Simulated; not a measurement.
Work function of relaxed, unreconstructed slabs of hcp Be (eV), each level at its own lattice constant:

| face | atoms in the slab | LDA | PBE | PBEsol |
|---|---|---|---|---|
| (0001) | 8 | 5.55 | 5.32 | 5.39 |
| (10-11) | 16 | 5.25 | 4.21 | 4.28 |
| (11-20) | 24 | 3.99 | 3.82 | ? |

The (10-11) slab has another termination in LDA than in PBE and PBEsol, so its LDA value doesn't compare with the other two. The PBE and PBEsol slabs have the termination of clearly higher surface energy, so their 4.21 and 4.28 eV aren't the work function of the stable (10-11) face.

### Question
Estimate the withheld value from the difference of PBEsol and PBE on the other faces.

### Answer
Differences: (0001) 0.07, (10-11) 0.07; mean 0.07. For the (11-20) face: 3.82 + (0.07) = 3.89 eV. The run gives 3.86 eV.

The lowest value belongs to the (11-20) face at every level.

The program's density-functional and Hartree–Fock values are scalar-relativistic unless marked +SOC, with PAW data made under PBE.

The program is a code for electronic structure.
